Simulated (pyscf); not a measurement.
Substitution at C: H₃C–Zn–OH (SMILES [CH3][Zn][OH]) + H• (SMILES [H]) → CH₄ (SMILES C) + [HO–Zn]• (SMILES [OH][Zn])

Gas phase, doublet surface, charge 0. Bonds broken: C1–Zn2. Bonds formed: C1–H8. Single points on ωB97X-D3(BJ)/def2-SVP structures (PySCF, gas phase).

Transition state (Å):

```xyz
8

C      0.0957     0.4934     1.2224
Zn    -0.6830    -0.6636    -0.3941
O     -1.5651    -1.5407    -1.6898
H     -0.8860     0.8595     1.5349
H      0.7329     1.1382     0.6132
H      0.5475    -0.3405     1.7640
H     -1.0258    -2.1047    -2.2553
H      0.6078     1.3518     2.4062
```

One imaginary mode, 1483i cm⁻¹; descent along it reached the two sides named.

```
bond    change  reactant side (Å)  saddle  product side
------  ------  -----------------  ------  ------------
C1–Zn2  breaks              1.929   2.135           3.0
C1–H8    forms                3.9   1.549         1.100
```

Electronic energies relative to the separated reactants (eV):

```
level                   barrier  reaction energy  reverse barrier
----------------------  -------  ---------------  ---------------
ωB97X-D3(BJ)/def2-TZVP     0.81            -1.41             2.21
PBE/def2-TZVP              0.38            -1.48             1.86
r²SCAN/def2-TZVP           0.42            -1.54             1.96
B3LYP-D3(BJ)/def2-TZVP     0.44            -1.66             2.10
PBE0-D3(BJ)/def2-TZVP      0.55            -1.50             2.05
M06-2X/def2-TZVP           0.62            -1.64             2.26
ωB97M-D3(BJ)/def2-TZVP     0.72            -1.53             2.25
HF/def2-TZVP               1.23            -1.78             3.01
```

With ωB97M-D3(BJ)/def2-TZVP energies and thermal terms (ideal gas, 1 atm, RRHO with modes under 100 cm⁻¹ raised to 100, one conformer, R ln 2 for rigid chiral ones), in eV:

```json
[
 {"T (K)": "298", "ΔH‡": "0.75", "ΔG‡": "1.04", "ΔH": "-1.33", "ΔG": "-1.38"},
 {"T (K)": "600", "ΔH‡": "0.73", "ΔG‡": "1.35", "ΔH": "-1.40", "ΔG": "-1.41"},
 {"T (K)": "900", "ΔH‡": "0.71", "ΔG‡": "1.66", "ΔH": "-1.48", "ΔG": "-1.40"},
 {"T (K)": "1200", "ΔH‡": "0.69", "ΔG‡": "1.98", "ΔH": "-1.55", "ΔG": "-1.36"}
]
```

Abstraction by the radical was not located in this set and often lies lower. One saddle was located; it need not be the lowest between these sides. The angle at the attacked C is 178°. Elements up to Kr have no core potential and no relativistic terms here.
